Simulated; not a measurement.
**Solid ammonia**

The numbers are results of PBE (PAW), not measurements.

Run with plane-wave cutoff 520 eV, 8×8×8 k mesh, Fermi–Dirac smearing 0.01 eV, scalar-relativistic PAW data made under PBE.

Cell (relaxed at this level):

```
CELL_PARAMETERS angstrom
      5.21588     0.00000     0.00000
      0.00000     5.21588     0.00000
      0.00000     0.00000     5.21588
ATOMIC_POSITIONS crystal
  H  0.73048 0.59636 0.15181
  H  0.23048 0.90364 0.84819
  H  0.65181 0.76952 0.40364
  H  0.09636 0.34819 0.26952
  H  0.15181 0.73048 0.59636
  H  0.84819 0.23048 0.90364
  H  0.34819 0.26952 0.09636
  H  0.40364 0.65181 0.76952
  H  0.59636 0.15181 0.73048
  H  0.90364 0.84819 0.23048
  H  0.26952 0.09636 0.34819
  H  0.76952 0.40364 0.65181
  N  0.80495 0.69505 0.30495
  N  0.30495 0.80495 0.69505
  N  0.19505 0.19505 0.19505
  N  0.69505 0.30495 0.80495
```

```
Item                     Value
------------  ----------------
bulk modulus          5.86 GPa
band gap      4.25 eV (direct)
```

Note: for a layered or molecular solid the relaxed cell lies over 5 % above the published volume, where the minimum can be shallow; the cell comes from a level without a dispersion term, which matters for the spacing of layers, chains or molecules; the bulk modulus comes from volumes at which shape and atoms were relaxed.

The computed numbers hold no vibrational or temperature effects.

It cost roughly 11 core-minutes of CPU time.
